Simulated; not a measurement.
## Molecular dynamics of FH₂SSi

Input:

```yaml
crystal:
  periodic: [false, false, false]
  atoms:
    - { symbol: F, position_ang: [-0.426182, -0.181859, 1.71866] }
    - { symbol: Si, position_ang: [0.052941, -0.279319, 0.173527] }
    - { symbol: S, position_ang: [-0.521646, 1.221723, -1.129571] }
    - { symbol: H, position_ang: [-0.030776, -1.708706, -0.224341] }
    - { symbol: H, position_ang: [0.975563, 0.874562, -0.579675] }
magnetization:
  spin_polarized: true
  initial_magnetization: 1
basis:
  gaussian: { orbitals: def2-SVP }
hamiltonian:
  xc: pbe0
  dispersion: d4
md:
  timestep: 0.5
  n_steps: 200
  ensemble: nve
  temperature: 100.0
  initial_velocities: maxwell_boltzmann
  seed: 12153
```

Run as:

```bash
$ dft run input.yaml --threads 1 --pin off --max-ram 2048MiB --backend cpu --events-out ev --progress --plain --runs-dir out
```

It starts at the highest image of a converged band, a first-order saddle point between two minima.

Output, in part (step lines, the closing report, with atoms numbered from 0):

```
md step     0: t =     0.00 fs  T =   100.0 K  F+E_penalty+E_count = -21444.53961581 eV  E_kin = 0.038778 eV  conserved = -21444.50083781 eV  (29 SCF iters)
md step     1: t =     0.50 fs  T =    99.9 K  F+E_penalty+E_count = -21444.53959462 eV  E_kin = 0.038757 eV  conserved = -21444.50083729 eV  (27 SCF iters)
md step     2: t =     1.00 fs  T =    99.9 K  F+E_penalty+E_count = -21444.53956307 eV  E_kin = 0.038728 eV  conserved = -21444.50083468 eV  (27 SCF iters)
md step     3: t =     1.50 fs  T =    99.9 K  F+E_penalty+E_count = -21444.53956455 eV  E_kin = 0.038734 eV  conserved = -21444.50083005 eV  (27 SCF iters)
md step     4: t =     2.00 fs  T =   100.2 K  F+E_penalty+E_count = -21444.53967507 eV  E_kin = 0.038852 eV  conserved = -21444.50082346 eV  (28 SCF iters)
md step     5: t =     2.50 fs  T =   101.1 K  F+E_penalty+E_count = -21444.54000230 eV  E_kin = 0.039187 eV  conserved = -21444.50081498 eV  (28 SCF iters)
md step     6: t =     3.00 fs  T =   102.8 K  F+E_penalty+E_count = -21444.54068453 eV  E_kin = 0.039880 eV  conserved = -21444.50080468 eV  (28 SCF iters)
md step     7: t =     3.50 fs  T =   106.0 K  F+E_penalty+E_count = -21444.54188944 eV  E_kin = 0.041097 eV  conserved = -21444.50079234 eV  (27 SCF iters)
[... lines left out ...]
Total energy: -21445.25908613 eV, -788.0987352967 hartree
Atom 0 at    -0.425981    -0.226766     1.743435 Å, force     0.236942     0.755919    -0.745946 eV/Å
Atom 1 at     0.061584    -0.242352     0.167547 Å, force     1.534299    -0.991885     0.829462 eV/Å
Atom 2 at    -0.549709     1.246787    -1.163560 Å, force    -0.140383    -0.296835     0.254008 eV/Å
Atom 3 at    -0.040893    -1.730916     0.016080 Å, force    -0.447874     0.224827    -0.713694 eV/Å
Atom 4 at     1.633647    -0.084004    -0.039408 Å, force    -1.182984     0.307974     0.376170 eV/Å
Dipole moment:     0.045343    -0.057999    -0.214192 e Å
```

The steps, from the saved trajectory:

```csv
time (fs),T (K),potential energy less start (eV),conserved less start (meV/atom)
0.0,100,0.000,0.00
3.0,103,-0.001,0.01
6.0,163,-0.024,0.03
9.0,440,-0.132,0.06
12.0,1124,-0.397,-0.01
15.0,1913,-0.704,-0.13
18.0,2165,-0.801,-0.13
21.0,1910,-0.702,-0.05
24.0,1691,-0.617,-0.01
27.0,1752,-0.641,-0.06
30.0,1845,-0.677,-0.05
33.0,2022,-0.746,-0.10
36.0,1988,-0.733,-0.15
39.0,1463,-0.529,-0.05
42.0,933,-0.323,-0.05
45.0,489,-0.151,0.01
48.0,471,-0.144,0.02
51.0,917,-0.317,-0.05
54.0,1420,-0.512,-0.04
57.0,1967,-0.725,-0.11
60.0,2185,-0.809,-0.09
63.0,2104,-0.778,-0.08
66.0,1815,-0.665,-0.05
69.0,1569,-0.570,0.00
72.0,1642,-0.598,-0.05
75.0,1752,-0.641,-0.10
78.0,1507,-0.546,-0.07
81.0,1002,-0.350,-0.03
84.0,568,-0.181,0.02
87.0,511,-0.159,0.03
90.0,885,-0.304,0.01
93.0,1514,-0.549,-0.04
96.0,2052,-0.757,-0.13
99.0,2059,-0.760,-0.11
```

All steps were run. The conserved energy stayed within 0.16 meV per atom of its start (net change -0.073 meV per atom), so the integration is sound. The system heated up, since it started high on the potential surface and ran downhill. A run of 0.1 ps of so small a system gives no equilibrium averages.

The step under study would form S3–H5 and break Si2–H5. These pairs go: S3–H5 1.63 → 2.79 Å, Si2–H5 1.66 → 1.59 Å. In the last frame they stand as before the step (other bonds may differ from the relaxed reactants and products). It ends as one piece, FH2SSi. Pairs count as bonded within 1.25 times the sum of covalent radii (0.12 Å more for H–H).

Last frame:

```xyz
5
Properties=species:S:1:pos:R:3
F -0.426 -0.227 1.743
Si 0.062 -0.242 0.168
S -0.550 1.247 -1.164
H -0.041 -1.731 0.016
H 1.634 -0.084 -0.039
```

Run time: 16 min on 1 thread of Arm Neoverse N1 (shared host), peak memory 0.15 GiB.
